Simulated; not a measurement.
Input for the program: U-CCSD(T)/cc-pVTZ on C2H4O (SMILES CC=O), a point of a bond scan (R = 4.801 Å).

Input:
```yaml
crystal:
  periodic: [false, false, false]
  atoms:
    - {symbol: C, position_ang: [-1.15037850, 0.20769408, -0.11331610]}
    - {symbol: C, position_ang: [3.55056672, 0.42423840, 0.83835126]}
    - {symbol: O, position_ang: [4.34280280, -0.44457875, 0.58349386]}
    - {symbol: H, position_ang: [-1.43028671, 1.04635576, -0.75764252]}
    - {symbol: H, position_ang: [-1.71561712, 0.32455329, 0.81604271]}
    - {symbol: H, position_ang: [-1.40678075, -0.73523191, -0.59229731]}
    - {symbol: H, position_ang: [3.88763046, 1.36247133, 1.32980492]}
basis:
  gaussian:
    orbitals: cc-pVTZ
correlation: {method: ccsd_t, electrons: outside_noble_gas}
scf: {omitted_lower_state_checks: [cluster_reference]}
magnetization: {spin_polarized: true, initial_magnetization: 0}
```

It printed:

```
WARN dft: RAYON_NUM_THREADS=2 ignored (pool sized by the plan → 2); use --threads N
Functional definition: HF
these checks for a lower state are left out or cut short: cluster_reference
integrals: 0.50 GiB planned
834 factors; integrals over basis functions are off by at most 1.0e-3 eV
mean field: 0.34 GiB planned
mean field evaluation 1: about -4145.2945 eV, gradient 3.3e1 eV
mean field evaluation 2: about -4145.2951 eV, gradient 3.3e1 eV
mean field evaluation 4: about -4153.6168 eV, gradient 7.2e0 eV
mean field evaluation 8: about -4154.2057 eV, gradient 4.8e-1 eV
mean field evaluation 16: about -4154.2049 eV, gradient 2.0e-4 eV
mean field evaluation 32: about -4159.3294 eV, gradient 6.7e-1 eV
mean field evaluation 64: about -4158.9877 eV, gradient 2.3e0 eV
mean field evaluation 96: about -4149.9602 eV, gradient 1.8e0 eV
mean field evaluation 128: about -4154.2049 eV, gradient 3.4e-5 eV
mean field -4159.36033752 eV, -152.8536730881 hartree, gradient 3.2e-6 eV, S^2 1.025038; 9 other end points of the search recorded, 0 dependent functions left out
3 core orbitals not correlated
reference -4159.36033752 eV, -152.8536730881 hartree; 9, 9 occupied and 134, 134 virtual orbitals, 834 factors
second order -14.40859689 eV of doubles, -0.00000000 eV of singles
coupled cluster: 1.44 GiB planned
cycle   1  -14.52794740 eV  change   -1.2e-1 eV  update   1.1e-1
cycle   2  -14.98986655 eV  change   -4.6e-1 eV  update   3.6e-2
cycle   3  -15.13844153 eV  change   -1.5e-1 eV  update   2.2e-2
cycle   4  -15.12927799 eV  change    9.2e-3 eV  update   6.9e-3
cycle   5  -15.13100384 eV  change   -1.7e-3 eV  update   3.7e-3
cycle   6  -15.13146110 eV  change   -4.6e-4 eV  update   1.5e-3
cycle   7  -15.13158146 eV  change   -1.2e-4 eV  update   6.4e-4
cycle   8  -15.13184212 eV  change   -2.6e-4 eV  update   2.7e-4
cycle   9  -15.13180791 eV  change    3.4e-5 eV  update   9.5e-5
cycle  10  -15.13174936 eV  change    5.9e-5 eV  update   4.0e-5
cycle  11  -15.13176162 eV  change   -1.2e-5 eV  update   1.9e-5
cycle  12  -15.13176234 eV  change   -7.2e-7 eV  update   9.6e-6
coupled cluster: 1.45 GiB planned
perturbative correction -0.61308264 eV, -0.0225303716 hartree
Total energy: -4175.10518250 eV, -153.4322854690 hartree
Checks for a lower state left out: cluster_reference
```

The calculation finished and met its thresholds. Its determinant has ⟨S²⟩ = 1.03, a mixture of spin states.

Cost: around 50 core-seconds (rough).
